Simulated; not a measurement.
Input file:

```yaml
crystal:
  periodic: [false, false, false]
  atoms:
    - {symbol: Ge, position_ang: [0.000000, 0.000000, 0.000000]}
    - {symbol: O, position_ang: [0.000000, 0.000000, 1.622593]}
basis:
  gaussian: {orbitals: STO-3G}
total_charge: 1
magnetization: {spin_polarized: false, initial_magnetization: 1}
correlation: {method: fic_mrcisd_q, electrons: valence, active_space: {window: {electrons: 3, orbitals: 4}}}
```

```sh
$ dft run in.yaml --threads 1 --pin off --events-out ev --progress --plain --max-ram 2176MiB
```

Output:

```
247 factors; integrals over basis functions are off by at most 2.8e-5 eV
mean field evaluation 1: about -57817.2672 eV, gradient 4.4e1 eV
mean field evaluation 2: about -57817.2879 eV, gradient 4.4e1 eV
mean field evaluation 4: about -57831.0130 eV, gradient 1.7e1 eV
mean field evaluation 8: about -57832.7277 eV, gradient 4.0e-1 eV
mean field evaluation 16: about -57832.7286 eV, gradient 9.4e-4 eV
mean field evaluation 32: about -57832.1227 eV, gradient 3.4e0 eV
mean field evaluation 64: about -57821.9615 eV, gradient 2.9e1 eV
mean field evaluation 96: about -57833.1372 eV, gradient 1.1e0 eV
mean field evaluation 128: about -57833.4008 eV, gradient 2.9e0 eV
mean field evaluation 160: about -57832.7036 eV, gradient 3.9e-1 eV
mean field -57833.52251959 eV, -2125.3427516254 hartree, gradient 4.8e-7 eV, S^2 0.750000; 12 other end points of the search recorded, 0 dependent functions left out
reference -57833.52251959 eV, -2125.3427516254 hartree; 20, 19 occupied and 3, 4 virtual orbitals, 247 factors
state -57834.12538826 eV, -2125.3649066403 hartree
contracted CI cycle   1: correlation 0.00000000 eV, 0.0000000000 hartree, residual 7.38e0 eV
contracted CI cycle   2: correlation -1.14575505 eV, -0.0421057216 hartree, residual 2.25e0 eV
contracted CI cycle   3: correlation -1.38381769 eV, -0.0508543623 hartree, residual 9.92e-1 eV
contracted CI cycle   4: correlation -1.42043628 eV, -0.0522000703 hartree, residual 4.19e-1 eV
contracted CI cycle   5: correlation -1.42668306 eV, -0.0524296355 hartree, residual 1.43e-1 eV
contracted CI cycle   6: correlation -1.42741097 eV, -0.0524563855 hartree, residual 6.42e-2 eV
contracted CI cycle   7: correlation -1.42755465 eV, -0.0524616658 hartree, residual 2.84e-2 eV
contracted CI cycle   8: correlation -1.42758871 eV, -0.0524629176 hartree, residual 1.21e-2 eV
contracted CI cycle   9: correlation -1.42759296 eV, -0.0524630738 hartree, residual 4.35e-3 eV
contracted CI cycle  10: correlation -1.42759346 eV, -0.0524630921 hartree, residual 1.31e-3 eV
state -57834.12538826 eV, -2125.3649066403 hartree; corrected -57835.64854278 eV, -2125.4208815365 hartree
the orbitals are reached from a further start. From the first start the search ends at -57834.06083628 eV, -2125.3625343989 hartree
WARN: part of the search for orbitals was left unfinished (see `second_try_failure`), so a lower minimum may have been missed
Total energy: -57835.64854278 eV, -2125.4208815365 hartree
```

Natural occupations: 1.9302 1.0027 0.0406 0.0265.

Ran on 1 thread of Intel Xeon Platinum 8375C, shared host: 2.1 s wall, 0.11 GiB peak host memory.
